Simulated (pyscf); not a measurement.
HO–SiH₃ (SMILES O[SiH3]) + F–C•(F)–F (SMILES F[C](F)F) → F–C(F)(F)–O–SiH₃ (SMILES FC(F)(F)O[SiH3]) + H• (SMILES [H]) (substitution at O; doublet surface; H–O broken, C–O formed). PySCF, gas phase, ωB97X-D3(BJ)/def2-SVP geometries. Energies in kcal/mol from the separated reactants.

```tsv
level	barrier	reaction energy
PBE/def2-TZVP	(withheld)	+8.5
r²SCAN/def2-TZVP	(withheld)	(withheld)
B3LYP-D3(BJ)/def2-TZVP	43.6	+9.8
PBE0-D3(BJ)/def2-TZVP	43.0	+5.8
ωB97M-D3(BJ)/def2-TZVP	45.9	+5.2
HF/def2-TZVP	72.7	+5.9
```

Question: What belongs in the gaps?

Answer: 
- PBE/def2-TZVP, barrier: 36.5
- r²SCAN/def2-TZVP, barrier: 39.7
- r²SCAN/def2-TZVP, reaction energy: +8.3

The functionals in the table span 9.3 kcal/mol in this barrier, from PBE to ωB97M-D3(BJ). One saddle was located; it need not be the lowest between these sides. The angle at the attacked O is 151°.
